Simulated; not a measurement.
Species: CH2N, charge 0, multiplicity 2. It need not be the lowest isomer of its formula. 
Coordinates optimised at B3LYP-D3(BJ)/def2-TZVP:
```xyz
4

C     -0.0120     0.0143    -0.5005
N      0.0177    -0.0210     0.7362
H      0.8654     0.3150    -1.0886
H     -0.9171    -0.2537    -1.0620
```
Charge 0, spin multiplicity 2.

Atomisation energy built up term by term with the program (kcal/mol; UHF references for open shells; valence terms freeze the core; atomic spin-orbit terms are left out). CBS(X,Y): correlation extrapolated as X^-3; Hartree-Fock from the larger set.

The UHF reference is spin-contaminated (<S^2> 0.18 over the pure value in the largest basis). 

```json
[
 {"term": "Hartree-Fock", "basis": "def2-QZVPPD", "kcal/mol": "…"},
 {"term": "CCSD correlation", "basis": "CBS(def2-TZVPPD,def2-QZVPPD)", "kcal/mol": "…"},
 {"term": "(T)", "basis": "CBS(def2-TZVPPD,def2-QZVPPD)", "kcal/mol": "7.21"},
 {"term": "CCSDT - CCSD(T)", "basis": "cc-pVDZ", "kcal/mol": "0.46"},
 {"term": "(Q)", "basis": "cc-pVDZ", "kcal/mol": "0.43"},
 {"term": "core correlation", "basis": "cc-pwCVTZ", "kcal/mol": "1.51"},
 {"term": "scalar relativity (X2C)", "basis": "cc-pVTZ-DK against cc-pVTZ", "kcal/mol": "-0.25"},
 {"term": "sum: De", "basis": "", "kcal/mol": "…"}
]
```

**Question.** Complete the blanks.

**Answer.** 
- Hartree-Fock, kcal/mol: 235.69
- CCSD correlation, kcal/mol: 98.45
- sum: De, kcal/mol: 343.5
